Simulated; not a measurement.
in.yaml

```yaml
crystal:
  periodic: [false, false, false]
  atoms:
    - {symbol: In, position_ang: [0.002209, -0.017977, 0.000240]}
    - {symbol: H, position_ang: [-0.162665, 2.342235, -0.057155]}
    - {symbol: H, position_ang: [-0.086045, -0.167527, -1.660129]}
    - {symbol: H, position_ang: [-0.002936, -0.126843, 1.689989]}
basis:
  gaussian: {orbitals: def2-SVP}
total_charge: 1
magnetization: {spin_polarized: true, initial_magnetization: 1}
correlation: {method: ccsdt_q, electrons: outside_noble_gas}
accuracy: high
```

```sh
$ dft run in.yaml --threads 1 --pin off --events-out ev --progress --plain --max-ram 2393MiB
```

Log:

```
961 factors; integrals over basis functions are off by at most 2.9e-9 eV
mean field evaluation 1: about -5185.3244 eV, gradient 6.8e0 eV
mean field evaluation 2: about -5185.3305 eV, gradient 6.8e0 eV
mean field evaluation 4: about -5186.1720 eV, gradient 5.4e-1 eV
mean field evaluation 8: about -5186.1785 eV, gradient 1.1e-3 eV
mean field evaluation 16: about -5186.1723 eV, gradient 1.7e-1 eV
mean field -5186.17848578 eV, -190.5885440342 hartree, gradient 2.4e-8 eV, S^2 0.751631; 0 other end points of the search recorded, 0 dependent functions left out
9 core orbitals not correlated: weight in the atoms' cores, before any rotation towards them, 0.992 or more for the frozen orbitals, at most 0.005 for the correlated occupied ones
reference -5186.17848578 eV, -190.5885440342 hartree; 3, 2 occupied and 29, 30 virtual orbitals, 961 factors
second order -1.28921846 eV of doubles, -0.00000000 eV of singles
cycle   1  -1.58488216 eV  change   -3.0e-1 eV  update   4.8e-2
cycle   2  -1.74420829 eV  change   -1.6e-1 eV  update   2.2e-2
cycle   3  -1.75729823 eV  change   -1.3e-2 eV  update   7.6e-3
cycle   4  -1.76116638 eV  change   -3.9e-3 eV  update   3.3e-3
cycle   5  -1.76125847 eV  change   -9.2e-5 eV  update   1.5e-3
cycle   6  -1.76140343 eV  change   -1.4e-4 eV  update   6.7e-4
cycle   7  -1.76170822 eV  change   -3.0e-4 eV  update   3.0e-4
cycle   8  -1.76169317 eV  change    1.5e-5 eV  update   1.0e-4
cycle   9  -1.76166413 eV  change    2.9e-5 eV  update   2.4e-5
cycle  10  -1.76167250 eV  change   -8.4e-6 eV  update   8.0e-6
cycle  11  -1.76167358 eV  change   -1.1e-6 eV  update   3.4e-6
cycle  12  -1.76167373 eV  change   -1.5e-7 eV  update   1.6e-6
cycle  13  -1.76167259 eV  change    1.1e-6 eV  update   7.3e-7
cycle  14  -1.76167239 eV  change    2.0e-7 eV  update   3.6e-7
cycle  15  -1.76167246 eV  change   -7.3e-8 eV  update   2.1e-7
cycle  16  -1.76167253 eV  change   -7.3e-8 eV  update   9.6e-8
cycle  17  -1.76167254 eV  change   -7.6e-9 eV  update   4.5e-8
cycle  18  -1.76167253 eV  change    1.3e-8 eV  update   2.4e-8
cycle  19  -1.76167252 eV  change    1.0e-8 eV  update   1.7e-8
cycle  20  -1.76167251 eV  change    6.0e-9 eV  update   1.7e-8
cycle  21  -1.76167251 eV  change    5.7e-9 eV  update   9.5e-9
cycle  22  -1.76167251 eV  change    1.6e-9 eV  update   5.0e-9
cycle  23  -1.76167251 eV  change   4.0e-10 eV  update   2.2e-9
cycle  24  -1.76167251 eV  change   1.7e-10 eV  update  9.8e-10
cycle  25  -1.76167250 eV  change   1.4e-10 eV  update  5.2e-10
perturbative correction -0.00048839 eV, -0.0000179479 hartree
Total energy: -5187.94064667 eV, -190.6533022526 hartree
```

Ran on 1 thread of Arm Neoverse V2, shared host: 7 s wall, 0.16 GiB peak host memory.
